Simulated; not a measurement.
Input file:

```yaml
crystal:
  periodic: [false, false, false]
  atoms:
    - { symbol: B, position_ang: [-0.042607, -0.538547, 0.13794] }
    - { symbol: O, position_ang: [-0.052364, -0.830826, 1.443425] }
    - { symbol: H, position_ang: [-0.931919, -0.796283, 1.839677] }
    - { symbol: H, position_ang: [0.998354, -0.540341, -0.461627] }
    - { symbol: Cl, position_ang: [-1.544859, -0.160089, -0.720864] }
    - { symbol: H, position_ang: [-0.36999, 2.558304, 0.647574] }
    - { symbol: H, position_ang: [0.115486, 2.569083, 1.234476] }
basis:
  gaussian: { orbitals: def2-SVP }
hamiltonian:
  xc: pbe0
  dispersion: d4
neb:
  order_check: false
  images: 5
  f_tol: 0.05
  max_iterations: 60
  final_atoms:
    - { symbol: B, position_ang: [0.02589516, 0.40482163, -0.03895437] }
    - { symbol: O, position_ang: [-0.09056154, 0.29922357, 1.60293143] }
    - { symbol: H, position_ang: [-0.50733491, -0.55570863, 1.79808662] }
    - { symbol: H, position_ang: [0.79540078, -0.48603957, -0.31791809] }
    - { symbol: Cl, position_ang: [-1.70268381, 0.08468944, -0.59641675] }
    - { symbol: H, position_ang: [0.38627306, 1.54686761, -0.21309779] }
    - { symbol: H, position_ang: [-0.73488775, 0.96744694, 1.88596995] }
  initial_path:
    images:
      - { positions_ang: [[-0.042607, -0.538547, 0.13794], [-0.052364, -0.830826, 1.443425], [-0.931919, -0.796283, 1.839677], [0.998354, -0.540341, -0.461627], [-1.544859, -0.160089, -0.720864], [-0.36999, 2.558304, 0.647574], [0.115486, 2.569083, 1.234476]] }
      - { positions_ang: [[-0.03277764, -0.36355619, 0.09260531], [-0.03643649, -0.55288097, 1.54956237], [-0.92821734, -0.6130209, 1.92836862], [1.00356124, -0.37741, -0.50699206], [-1.57244558, -0.09730728, -0.78746879], [-0.29772088, 2.17142032, 0.5847639], [0.03613768, 2.09405602, 1.25976166]] }
      - { positions_ang: [[-0.02294828, -0.18856538, 0.04727062], [-0.02050898, -0.27493593, 1.65569973], [-0.92451568, -0.4297588, 2.01706025], [1.00876849, -0.214479, -0.55235713], [-1.60003215, -0.03452556, -0.85407359], [-0.22545176, 1.78453663, 0.52195379], [-0.04321063, 1.61902904, 1.28504732]] }
      - { positions_ang: [[-0.01311891, -0.01357457, 0.00193594], [-0.00458147, 0.0030091, 1.7618371], [-0.92081403, -0.2464967, 2.10575187], [1.01397573, -0.051548, -0.59772219], [-1.62761873, 0.02825616, -0.92067838], [-0.15318264, 1.39765295, 0.45914369], [-0.12255895, 1.14400206, 1.31033298]] }
      - { positions_ang: [[-0.00011422, 0.12589083, -0.01169417], [-0.03324149, 0.10174726, 1.70886854], [-0.78298766, -0.34956734, 2.00319679], [0.94111741, -0.19637852, -0.50445416], [-1.65264042, 0.04706726, -0.81259117], [0.02663593, 1.44739117, 0.2350632], [-0.32666855, 1.08515035, 1.50221197]] }
      - { positions_ang: [[0.01289047, 0.26535623, -0.02532427], [-0.06190151, 0.20048542, 1.65589999], [-0.64516129, -0.45263798, 1.9006417], [0.8682591, -0.34120904, -0.41118613], [-1.67766212, 0.06587835, -0.70450396], [0.2064545, 1.49712939, 0.0109827], [-0.53077815, 1.02629865, 1.69409096]] }
      - { positions_ang: [[0.02589516, 0.40482163, -0.03895437], [-0.09056154, 0.29922357, 1.60293143], [-0.50733491, -0.55570863, 1.79808662], [0.79540078, -0.48603957, -0.31791809], [-1.70268381, 0.08468944, -0.59641675], [0.38627306, 1.54686761, -0.21309779], [-0.73488775, 0.96744694, 1.88596995]] }
```

Command:

```bash
$ dft run input.yaml --threads 1 --pin off --max-ram 2048MiB --backend cpu --events-out ev --progress --plain --runs-dir out
```

Hardware: 1 thread of AMD EPYC 7R43 64-Core Processor (Zen 3), on a shared host.

Task: Roughly how long does this run take, and how much memory?

Result: 97 s, with a peak of 0.14 GiB, for 11 band iterations.
